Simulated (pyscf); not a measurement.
H₃Si–O–AsH₂ (SMILES [SiH3]O[AsH2]) + H₂O (SMILES O) → HO–AsH₂ (SMILES O[AsH2]) + HO–SiH₃ (SMILES O[SiH3]), a four-centre exchange (singlet surface; O–Si, H–O broken, H–O, O–Si formed). Structures and frequencies: ωB97X-D3(BJ)/def2-SVP in PySCF. Energies in kcal/mol from the separated reactants.

Small-basis levels: PySCF, no dispersion term, spherical d functions. 

Task: In single points MP2/6-31G*+LANL2DZ puts the saddle at 21.9 kcal/mol and the reaction energy at +3.5 kcal/mol. Should these be trusted to within a few kcal/mol? Compare with ωB97M-D3(BJ)/def2-TZVP.

Result: ωB97M-D3(BJ)/def2-TZVP gives ΔE‡ = 24.0 kcal/mol and ΔE = +2.3 kcal/mol. MP2/6-31G*+LANL2DZ lies 2.1 kcal/mol under it in the barrier and 1.2 kcal/mol over it in the reaction energy, so on this step it holds to within 3.0 kcal/mol. ωB97M-D3(BJ)/def2-TZVP has limits of its own. On the reactant side the descent ends in a complex, 4.4 kcal/mol under the separated species and 29.3 kcal/mol under the saddle at ωB97X-D3(BJ)/def2-TZVP. On the product side the descent ends in a complex (not fully relaxed), 5.5 kcal/mol under the separated species and 26.3 kcal/mol under the saddle at ωB97X-D3(BJ)/def2-TZVP. H₃Si–O–AsH₂ lies 10.7 kcal/mol over its isomer HO–SiH₂–AsH₂ (electronic energy, ωB97M-D3(BJ)/def2-TZVP). This saddle is for exchange at silicon; exchange at arsenic leads to the same products, so it need not be the lowest between these sides. In the def2 sets elements up to Kr have no core potential.
